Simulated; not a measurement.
An input meant for C₅H₅⁻ (charge -1, triplet; scaled by 1.12).

```yaml
crystal:
  periodic: [true, true, true]
  atoms:
    - {symbol: C, position_ang: [-1.256485, -0.504382, 0.082200]}
    - {symbol: C, position_ang: [0.732500, 1.138999, 0.077354]}
    - {symbol: C, position_ang: [0.071231, -1.338591, -0.207339]}
    - {symbol: C, position_ang: [1.300481, -0.322925, -0.210333]}
    - {symbol: C, position_ang: [-0.847794, 1.026826, 0.258178]}
    - {symbol: H, position_ang: [-2.399637, -0.962859, 0.156990]}
    - {symbol: H, position_ang: [2.483559, -0.616775, -0.401602]}
    - {symbol: H, position_ang: [-1.619082, 1.960942, 0.492943]}
    - {symbol: H, position_ang: [1.399009, 2.175046, 0.147708]}
    - {symbol: H, position_ang: [0.136217, -2.556270, -0.396099]}
basis:
  gaussian: {orbitals: def2-TZVP}
total_charge: -1
magnetization: {spin_polarized: true, initial_magnetization: 2}
hamiltonian: {xc: {name: RPBE}, dispersion: d3bjatm}
scf: {lower_state_search: off}
output: {forces: true}
```

```sh
$ dft run in.yaml --threads 4 --pin off --events-out ev --progress --plain --max-ram 3916MiB
```

Shortened log:

```
Error: YAML parse error: error: line 2 column 3: crystal: missing field `lattice` (a structure is typed as `lattice` and `atoms`, a molecule's as `atoms` in Å alone, or read from a run's directory, `checkpoint`)
 --> <input>:2:3
1 | crystal:
2 |   periodic: [true, true, true]
3 |   atoms:
4 |     - {symbol: C, position_ang: [-1.256485, -0.504382, 0.082200]}
```

In this input the species is marked periodic without a cell. The input was rejected before any iteration.

Cost: the run behind this (10 atoms in its input) lasted 0.05 s of wall time on 4 threads of Intel Xeon at 2.5 GHz. The host was shared, so the time is rough. The program was a development build.
